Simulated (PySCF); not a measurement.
One ligand changed at a time: Mo(CO)5L. Gas-phase values, no solvent. One relaxed conformer stands for each flexible species; it need not be the lowest. Multiplicities are imposed; where one is given, others were not computed. Strings in code marks are SMILES.

All values below come from PySCF with B3LYP-D3(BJ)/def2-TZVP // BP86-D3(BJ)/def2-SVP. All candidates: neutral, multiplicity 1. B3LYP has the VWN-RPA correlation part, as in Gaussian. 

* **HOMO**: -6.50 eV
* **HOMO–LUMO gap**: 4.11 eV
* **LUMO**: -2.39 eV

Question: Which member has these values?
A) [Mo(CO)5(H2O)]
B) [Mo(CO)5(H2S)]
C) `[C-]#[S+]`
D) [Mo(CO)5(CNH)]

Answer: B, [Mo(CO)5(H2S)]. The others give `[C-]#[S+]`: -8.70 eV, 6.05 eV, -2.65 eV; [Mo(CO)5(H2O)]: -6.37 eV, 3.62 eV, -2.75 eV; [Mo(CO)5(CNH)]: -6.60 eV, 4.72 eV, -1.88 eV
